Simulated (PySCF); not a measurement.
## The first ionisation energy along group 16

Calculated with PySCF 2.14 from differences of total energies of unrestricted determinants, without spin-orbit coupling. Values in eV. The last column holds reference values (NIST; (s) semi-empirical, (t) theoretical, else measured). Unmarked ones compare directly (S terms, centres of terms, or small fine structure); those marked * lie between the lowest fine-structure levels and include a spin-orbit shift.

```json
{"element": "O (def2-TZVPPD, non-relativistic)", "configurations": "[He] 2s2 2p4 → [He] 2s2 2p3", "PBE": "14.049", "r2SCAN": "13.698", "MP2 (valence and next inner shell)": "13.293", "SCS-MP2 (valence and next inner shell)": "13.381", "CCSD(T) (valence)": "13.362", "CCSD(T) (valence and next inner shell)": "13.371", "reference": "13.608"}
{"element": "S (def2-TZVPPD, non-relativistic)", "configurations": "[Ne] 3s2 3p4 → [Ne] 3s2 3p3", "PBE": "10.435", "r2SCAN": "10.379", "MP2 (valence and next inner shell)": "9.970", "SCS-MP2 (valence and next inner shell)": "10.043", "CCSD(T) (valence)": "10.111", "CCSD(T) (valence and next inner shell)": "10.117", "reference": "10.336"}
{"element": "Se (def2-TZVPPD, non-relativistic)", "configurations": "[Ar] 3d10 4s2 4p4 → [Ar] 3d10 4s2 4p3", "PBE": "9.675", "r2SCAN": "9.719", "MP2 (valence and next inner shell)": "9.294", "SCS-MP2 (valence and next inner shell)": "9.341", "CCSD(T) (valence)": "9.392", "CCSD(T) (valence and next inner shell)": "9.418", "reference": "9.635"}
{"element": "Te (def2-TZVPPD with the def2 core potential (28 electrons), ECP)", "configurations": "[Kr] 4d10 5s2 5p4 → [Kr] 4d10 5s2 5p3", "PBE": "8.719", "r2SCAN": "8.728", "MP2 (valence and next inner shell)": "8.380", "SCS-MP2 (valence and next inner shell)": "8.407", "CCSD(T) (valence)": "8.464", "CCSD(T) (valence and next inner shell)": "8.517", "reference": "8.749"}
{"element": "Po (def2-TZVPPD with the def2 core potential (60 electrons), ECP)", "configurations": "[Xe] 4f14 5d10 6s2 6p4 → [Xe] 4f14 5d10 6s2 6p3", "PBE": "8.303", "r2SCAN": "8.244", "MP2 (valence and next inner shell)": "7.973", "SCS-MP2 (valence and next inner shell)": "7.978", "CCSD(T) (valence)": "8.013", "CCSD(T) (valence and next inner shell)": "8.079", "reference": "8.418 *"}
```

Task: Which of these methods has the smallest mean absolute error against the measured values here?

Result: r2SCAN, with 0.059 eV.

```json
{"method": "PBE", "elements": "4", "mean error (eV)": "0.137", "mean absolute error (eV)": "0.152", "largest error (eV)": "0.440"}
{"method": "r2SCAN", "elements": "4", "mean error (eV)": "0.049", "mean absolute error (eV)": "0.059", "largest error (eV)": "0.090"}
{"method": "MP2 (valence and next inner shell)", "elements": "4", "mean error (eV)": "-0.347", "mean absolute error (eV)": "0.347", "largest error (eV)": "-0.369"}
{"method": "SCS-MP2 (valence and next inner shell)", "elements": "4", "mean error (eV)": "-0.289", "mean absolute error (eV)": "0.289", "largest error (eV)": "-0.341"}
{"method": "CCSD(T) (valence)", "elements": "4", "mean error (eV)": "-0.250", "mean absolute error (eV)": "0.250", "largest error (eV)": "-0.284"}
{"method": "CCSD(T) (valence and next inner shell)", "elements": "4", "mean error (eV)": "-0.226", "mean absolute error (eV)": "0.226", "largest error (eV)": "-0.237"}
```

For Po a determinant mixes LS terms or the coupling is close to jj, so these rows are model values.

Errors include the incompleteness of the basis and the frozen core.

"Valence" correlates the outer s and p shells and, in groups 3 to 12 and the f block, the outer d or f shell, open or full, or the next shell where the ion has no valence electron left; the wider scheme adds the next inner shell.
